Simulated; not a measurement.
Elastic constant C11 (GPa) of 31 elemental metals, computed with PBEsol (plane waves, PAW) and with r²SCAN (PAW). The set holds measured phases with no doubt noted on the run or the magnetic state but for the caveats below. 5 more of the class have both values but aren't in it, for one of these reasons: built or high-temperature cells, doubts on the run or the magnetic state, unlike cells, values of zero, layered or molecular crystals. Solids without a value at one level (not run, failed, or a magnetic order lost), or held back for tests, aren't counted.

Every twentieth of the way through the set, in order of the shift (worked out from unrounded values):

| solid | PBEsol | r²SCAN | shift (%) |
|---|---|---|---|
| double-hcp La | 56.2 | 42.7 | -24 |
| fcc Ag | 145 | 124 | -14.7 |
| fcc Pd | 243 | 213 | -12.5 |
| fcc Au | 196 | 172 | -12.3 |
| fcc Pt | 357 | 329 | -7.7 |
| bcc Rb | 3.26 | 3.06 | -6.4 |
| bcc Cs | 2.32 | 2.19 | -5.8 |
| fcc Sr | 15.6 | 14.7 | -5.4 |
| fcc Rh | 471 | 447 | -5.0 |
| bcc Li | 15.3 | 14.7 | -3.8 |
| hcp Tc | 533 | 514 | -3.6 |
| hcp Ru | 628 | 609 | -3.0 |
| hcp Re | 654 | 643 | -1.6 |
| fcc Ca | 23.2 | 22.9 | -1.1 |
| hcp Os | 792 | 784 | -1.0 |
| hcp Y | 77.5 | 76.9 | -0.7 |
| hcp Ti | 184 | 188 | +1.9 |
| hcp Zn | 215 | 222 | +3.5 |
| hcp Be | 326 | 338 | +3.7 |
| hcp Zr | 147 | 153 | +4.3 |
| fcc Al | 112 | 132 | +17.5 |

The shift from PBEsol to r²SCAN has a median of -3.6 %, and eight in ten lie between -12.5 % and +3.7 %; r²SCAN is the larger in 8 of 31. Each level is at its own cell, so the shift holds the change of volume too.

The program's runs of these crystals have no spin polarisation. A magnetic state wasn't tried for fcc Pd, hcp Sc, fcc Pt, hcp Ti, hcp Y, fcc Rh with meta-GGA or hybrid levels, which favour moments.

Spin–orbit coupling is left out, also for the solids with elements from indium on (fcc Pt, hcp Os, bcc Ba, double-hcp La, hcp Tl, fcc Ir, hcp Re, bcc Cs, fcc Pb, fcc Au); its size isn't shown.

Each level is taken at its own relaxed cell. The program's density-functional and Hartree–Fock values are scalar-relativistic unless marked +SOC, with PAW data made under PBE.
